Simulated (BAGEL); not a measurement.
# Si2H5Cl (SMILES [SiH3][SiH2]Cl), step by step

Aim: the energy (HF/6-31G*), then the energy (NEVPT2(2,2)/6-31G*), then the energy (CASPT2(2,2)/6-31G*) of Si2H5Cl. 

The results are computed with BAGEL 1.2.2.

1 further run of the same task is left out (set aside as unsound or not needed).

**1. The molecule**

Si2H5Cl has 8 atoms, charge 0, and is taken as a singlet. SMILES: `[SiH3][SiH2]Cl`. The Si2–Cl3 distance was set to 4.748 Å, away from the relaxed value. At this shape a bond of the SMILES string is far longer than usual.

Bond lengths: Si1–Si2 2.338 Å, Si1–H4 1.488 Å, Si1–H5 1.486 Å, Si1–H6 1.486 Å, Si2–H7 1.485 Å, Si2–H8 1.485 Å. Angles: Si1–Si2–H7 111.9°, Si1–Si2–H8 111.8°, Si2–Si1–H4 109.6°, Si2–Si1–H5 109.6°, Si2–Si1–H6 109.6°, H7–Si2–H8 108.8°, H4–Si1–H5 109.3°, H4–Si1–H6 109.3°, H5–Si1–H6 109.5°.

**2. The energy at HF/6-31G(d) (density fitting with svp-jkfit, spherical functions) (run 1)**

The input, job.json:

```json
{ "bagel" : [

{
  "title" : "molecule",
  "basis" : "6-31gs.json",
  "df_basis" : "svp-jkfit",
  "geometry" : [
    { "atom" : "Si", "xyz" : [    -5.90006889,    -0.01866671,    -2.16758578 ] },
    { "atom" : "Si", "xyz" : [    -3.48140842,    -3.45910210,    -0.81416393 ] },
    { "atom" : "Cl", "xyz" : [     4.59505804,    -0.47791174,     1.71587132 ] },
    { "atom" : "H", "xyz" : [    -8.44458512,    -0.91005053,    -2.96637302 ] },
    { "atom" : "H", "xyz" : [    -4.62979499,     1.22647383,    -4.34020391 ] },
    { "atom" : "H", "xyz" : [    -6.17974836,     1.82173756,    -0.06545444 ] },
    { "atom" : "H", "xyz" : [    -4.64396794,    -4.75167477,     1.38831186 ] },
    { "atom" : "H", "xyz" : [    -3.09628224,    -5.33389939,    -2.86602856 ] }
  ]
},

{ "title" : "hf" },

{ "title" : "print", "file" : "orbitals.molden", "orbitals" : true }

]}
```

The basis set 6-31G* is read from a file made from the Basis Set Exchange's data (not shown).

Command:

```sh
BAGEL_NUM_THREADS=1 BAGEL job.json > job.out
```

The program printed:

```text
* using 1 threads per process

  ===============================================================
  ===============================================================

  *** Geometry ***

  { "atom" : "Si", "xyz" : [     -5.900069,     -0.018667,     -2.167586 ] },
  { "atom" : "Si", "xyz" : [     -3.481408,     -3.459102,     -0.814164 ] },
  { "atom" : "Cl", "xyz" : [      4.595058,     -0.477912,      1.715871 ] },
  { "atom" : "H", "xyz" : [     -8.444585,     -0.910051,     -2.966373 ] },
  { "atom" : "H", "xyz" : [     -4.629795,      1.226474,     -4.340204 ] },
  { "atom" : "H", "xyz" : [     -6.179748,      1.821738,     -0.065454 ] },
  { "atom" : "H", "xyz" : [     -4.643968,     -4.751675,      1.388312 ] },
  { "atom" : "H", "xyz" : [     -3.096282,     -5.333899,     -2.866029 ] },

  Number of auxiliary basis functions:      474

  Since a DF basis is specified, we compute 2- and 3-index integrals:
    o Being stored without compression. Storage requirement is 0.016 GB

  Number of basis functions:       64
  Number of electrons      :       50

    * METHOD: MOLECULE                             0.22

  *** RHF ***

  === Nuclear Repulsion ===
   138.0245310231

      * DIIS with orbital gradients will be used.

  === RHF iteration (6-31gs.json) ===
      0      -1039.91206532          0.01095101           0.06
      1      -1039.39681934          0.01543398           0.06
      2      -1039.99526437          0.00584889           0.06
      3      -1040.02584271          0.00320840           0.06
      4      -1040.03783648          0.00166649           0.06
      5      -1040.04273140          0.00106074           0.06
      6      -1040.04740828          0.00056556           0.06
      7      -1040.04895500          0.00019943           0.06
      8      -1040.04898123          0.00011519           0.06
      9      -1040.04902664          0.00003257           0.06
     10      -1040.04903009          0.00000469           0.06
     11      -1040.04903013          0.00000192           0.06
     12      -1040.04903014          0.00000046           0.06
     13      -1040.04903014          0.00000008           0.06
     14      -1040.04903014          0.00000002           0.06
     15      -1040.04903014          0.00000001           0.06
     16      -1040.04903014          0.00000001           0.06
    * SCF iteration converged.

    * Permanent dipole moment:
           (    5.881748,     1.550957,     1.927144) a.u.

    * METHOD: HF                                   1.14

    * METHOD: PRINT                                0.01

  ===============================================================
```

Run time: 1.5 s. Hardware: 1 thread of Arm Neoverse V1, shared host; peak memory 0.14 GiB.

**3. The energy at NEVPT2(2,2)/6-31G(d) (density fitting with svp-jkfit, spherical functions) (run 2)**

The input, input.json:

```json
{ "bagel": [

{
  "title": "molecule",
  "basis": "6-31gs.json",
  "df_basis": "svp-jkfit",
  "angstrom": false,
  "geometry": [
    { "atom": "Si", "xyz": [    -5.90006889,    -0.01866671,    -2.16758578 ] },
    { "atom": "Si", "xyz": [    -3.48140842,    -3.45910210,    -0.81416393 ] },
    { "atom": "Cl", "xyz": [     4.59505804,    -0.47791174,     1.71587132 ] },
    { "atom": "H", "xyz": [    -8.44458512,    -0.91005053,    -2.96637302 ] },
    { "atom": "H", "xyz": [    -4.62979499,     1.22647383,    -4.34020391 ] },
    { "atom": "H", "xyz": [    -6.17974836,     1.82173756,    -0.06545444 ] },
    { "atom": "H", "xyz": [    -4.64396794,    -4.75167477,     1.38831186 ] },
    { "atom": "H", "xyz": [    -3.09628224,    -5.33389939,    -2.86602856 ] }
  ]
},

{
  "title": "hf"
},

{
  "title": "nevpt2",
  "nstate": 1,
  "nact": 2,
  "nclosed": 24,
  "active": [25, 26],
  "maxiter": 200,
  "natocc": true,
  "ncore": 15
},

{
  "title": "print",
  "file": "orbitals.molden",
  "orbitals": true
}

]}
```

The basis set 6-31G* is read from a file made from the Basis Set Exchange's data (not shown).

Command:

```sh
BAGEL_NUM_THREADS=1 BAGEL input.json > input.out
```

The program printed:

```text
* using 1 threads per process

  ===============================================================
  ===============================================================

  *** Geometry ***

  { "atom" : "Si", "xyz" : [     -5.900069,     -0.018667,     -2.167586 ] },
  { "atom" : "Si", "xyz" : [     -3.481408,     -3.459102,     -0.814164 ] },
  { "atom" : "Cl", "xyz" : [      4.595058,     -0.477912,      1.715871 ] },
[... 4 lines of this table left out ...]
  { "atom" : "H", "xyz" : [     -3.096282,     -5.333899,     -2.866029 ] },

  Number of auxiliary basis functions:      474

  Since a DF basis is specified, we compute 2- and 3-index integrals:
    o Being stored without compression. Storage requirement is 0.016 GB

  Number of basis functions:       64
  Number of electrons      :       50

    * METHOD: MOLECULE                             0.22

  *** RHF ***

  === Nuclear Repulsion ===
   138.0245310231

      * DIIS with orbital gradients will be used.

  === RHF iteration (6-31gs.json) ===
      0      -1039.91206532          0.01095101           0.06
      1      -1039.39681934          0.01543398           0.06
      2      -1039.99526437          0.00584889           0.06
[... 13 lines of this table left out ...]
     16      -1040.04903014          0.00000001           0.06
    * SCF iteration converged.

    * Permanent dipole moment:
           (    5.881748,     1.550957,     1.927144) a.u.

    * METHOD: HF                                   1.20

    * freezing 15 orbitals
  ---------------------------
      CASSCF calculation
  ---------------------------

    ==== Active orbitals : =====
         Orbital 25
         Orbital 26
    ============================

    * nstate   :      1
    * nclosed  :     24
    * nact     :      2
    * nvirt    :     38
  === CASSCF iteration (6-31gs.json) ===

    * Using the second-order algorithm

      0  0     -1040.08901893     1.64e-02      0.02

      1  0     -1040.12910114     1.77e-03      0.35
[... 15 lines of this table left out ...]
      9  0     -1040.13011277     9.29e-09      0.32

    * Second-order optimization converged. *

     guess   0:   closed 1.                   open ..

  === FCI iteration ===

      0  0     -1039.98607476     9.82e-02      0.00
      1  0     -1040.10785414     3.10e-02      0.00
      2  0 *   -1040.13011277     4.04e-16      0.00

     * ci vector, state   0, <S^2> = 0.0000
       2.    -0.7592642352
       .2     0.6507824684

  === DF-NEVPT2 calculation ===

    * 3-index integral transformation done
    * assembly done

      NEVPT2 correlation energy:   -0.2545650479      0.06

          (+0)     -0.1900357570
          (+0)'    -0.0113037843
          (+1)     -0.0141899975
          (+1)'    -0.0000000000
          (+2)     -0.0000352352
          (-1)     -0.0389370770
          (-1)'     0.0000000000
          (-2)     -0.0000631970

      NEVPT2 total energy:       -1040.3846778130

    * METHOD: NEVPT2                               3.55

    * METHOD: PRINT                                0.01

  ===============================================================
```

It took 5.4 s on 1 thread of Arm Neoverse V1, shared host; peak memory 0.14 GiB.

**4. The energy at CASPT2(2,2)/6-31G(d) (density fitting with svp-jkfit, spherical functions) (run 3)**

The input, input.json:

```json
{ "bagel": [

{
  "title": "molecule",
  "basis": "6-31gs.json",
  "df_basis": "svp-jkfit",
  "geometry": [
    { "atom": "Si", "xyz": [ -5.90006889, -0.01866671, -2.16758578 ] },
    { "atom": "Si", "xyz": [ -3.48140842, -3.45910210, -0.81416393 ] },
    { "atom": "Cl", "xyz": [  4.59505804, -0.47791174,  1.71587132 ] },
    { "atom": "H", "xyz": [ -8.44458512, -0.91005053, -2.96637302 ] },
    { "atom": "H", "xyz": [ -4.62979499,  1.22647383, -4.34020391 ] },
    { "atom": "H", "xyz": [ -6.17974836,  1.82173756, -0.06545444 ] },
    { "atom": "H", "xyz": [ -4.64396794, -4.75167477,  1.38831186 ] },
    { "atom": "H", "xyz": [ -3.09628224, -5.33389939, -2.86602856 ] }
  ]
},
{
  "title": "hf"
},
{
  "title": "casscf",
  "nstate": 1,
  "nact": 2,
  "nclosed": 24,
  "active": [25, 26],
  "maxiter": 200,
  "natocc": true
},
{
  "title": "print",
  "file": "orbitals.molden",
  "orbitals": true
},
{
  "title": "smith",
  "method": "caspt2",
  "ms": true,
  "xms": true,
  "sssr": true,
  "shift": 0.2,
  "shift_imag": true,
  "ncore": 15
}

]}
```

The basis set 6-31G* is read from a file made from the Basis Set Exchange's data (not shown).

Command:

```sh
BAGEL_NUM_THREADS=1 BAGEL input.json > input.out
```

The program printed:

```text
* using 1 threads per process

  ===============================================================
  ===============================================================

  *** Geometry ***

  { "atom" : "Si", "xyz" : [     -5.900069,     -0.018667,     -2.167586 ] },
  { "atom" : "Si", "xyz" : [     -3.481408,     -3.459102,     -0.814164 ] },
  { "atom" : "Cl", "xyz" : [      4.595058,     -0.477912,      1.715871 ] },
[... 4 lines of this table left out ...]
  { "atom" : "H", "xyz" : [     -3.096282,     -5.333899,     -2.866029 ] },

  Number of auxiliary basis functions:      474

  Since a DF basis is specified, we compute 2- and 3-index integrals:
    o Being stored without compression. Storage requirement is 0.016 GB

  Number of basis functions:       64
  Number of electrons      :       50

    * METHOD: MOLECULE                             0.22

  *** RHF ***

  === Nuclear Repulsion ===
   138.0245310231

      * DIIS with orbital gradients will be used.

[... 6 lines left out ...]
    * SCF iteration converged.
[... 1 line left out ...]
    * Permanent dipole moment:
[... 27 lines left out ...]
    * Second-order optimization converged. *
[... 9 lines left out ...]
     * ci vector, state   0, <S^2> = 0.0000
[... 16 lines left out ...]
    * Zeroth order energy : state  0       -0.4434970179

    * CASPT2 iteration is performed using orthogonal basis

      -------------------------------------------  CASPT2 iteration  ---------------------------------------------------
       #      aibj      arbs      arbi      airj      risj      airs      arst      rist         Etot      error   time
      ------------------------------------------------------------------------------------------------------------------

       0  -0.18849  -0.00008  -0.04262  -0.01564  -0.00006  -0.01114  -0.00000  -0.00000   -0.2580348  0.0004439   0.03
       1  -0.18850  -0.00008  -0.04264  -0.01565  -0.00006  -0.01118  -0.00000  -0.00000   -0.2581011  0.0000358   0.02
       2  -0.18850  -0.00008  -0.04264  -0.01565  -0.00006  -0.01118  -0.00000  -0.00000   -0.2581015  0.0000031   0.02
       3  -0.18850  -0.00008  -0.04264  -0.01565  -0.00006  -0.01118  -0.00000  -0.00000   -0.2581016  0.0000003   0.02

      ------------------------------------------------------------------------------------------------------------------

    * CASPT2 energy : state  0    -1040.3905386396
        w/o shift correction      -1040.3882143191
        reference weight              0.8976000997

    * METHOD: SMITH                                0.23

  ===============================================================
```

It took 5.4 s on 1 thread of Arm Neoverse V1, shared host; peak memory 0.14 GiB.

**5. Outcome**

| quantity | value |
| --- | --- |
| run 1, HF/6-31G*: total energy | -1040.04903 Eh |
| run 1, HF/6-31G*: dipole moment | 16.22 D |
| run 1, HF/6-31G*: HOMO energy | -7.62 eV |
| run 1, HF/6-31G*: LUMO energy | -3.41 eV |
| run 1, HF/6-31G*: HOMO–LUMO gap | 4.21 eV |
| run 2, NEVPT2(2,2)/6-31G*: total energy | -1040.38468 Eh |
| run 3, CASPT2(2,2)/6-31G*: total energy | -1040.39054 Eh |

**Reading.** One bond (run 1, HF/6-31G*) is far stretched, which a spin-restricted single reference describes badly; a broken-symmetry solution may lie lower.
